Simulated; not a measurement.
The input, for the program:

```yaml
crystal:
  periodic: [false, false, false]
  atoms:
    - {symbol: P, position_ang: [0.064537, -0.285325, 2.698424]}
    - {symbol: Ga, position_ang: [-0.100232, -0.287793, 0.562017]}
    - {symbol: P, position_ang: [-0.023713, -0.400004, -1.627490]}
    - {symbol: H, position_ang: [0.059408, 0.973122, -1.632951]}
basis:
  gaussian: {orbitals: cc-pVDZ}
magnetization: {spin_polarized: false}
hamiltonian: {xc: hf}
symmetry: c1
output: {forces: true, orbitals: {seedname: orbitals}}
```

```sh
$ dft run in.yaml --threads 1 --pin off --events-out ev --progress --plain --max-ram 2393MiB
```

(1) One thing in this input was set wrong on purpose, beside settings that are merely unusual. What is the gravest fault, and what does the program do?

## Answers

(1) Unknown input key. How the run ends: refused.
```
Error: YAML parse error: error: line 12 column 1: unknown field `symmetry`, expected one of crystal, accuracy, basis, kpoints, hamiltonian, magnetization, projection, total_charge, correlation, batch, efield, external_charges, scf, relax, neb, saddle, md, ramp, phonons, dielectric, real_time, elastic, magnetic_configurations, gw, evaluate, workflow, output, checkpoint, execution
  --> <input>:12:1
   |
10 | magnetization: {spin_polarized: false}
11 | hamiltonian: {xc: hf}
12 | symmetry: c1
   | ^ unknown field `symmetry`, expected one of crystal, accuracy, basis, kpoints, hamiltonian, magnetization, projection, total_charge, correlation, batch, efield, external_charges, scf, relax, neb, saddle, md, ramp, phonons, dielectric, real_time, elastic, magnetic_configurations, gw, evaluate, workflow, output, checkpoint, execution
13 | output: {forces: true, orbitals: {seedname: orbitals}}
   |
```

Time and hardware: the run behind this (4 atoms in its input) lasted 0.03 s of wall time on one thread of Arm Neoverse V2. The host was shared, so the time is rough. The program was a development build.
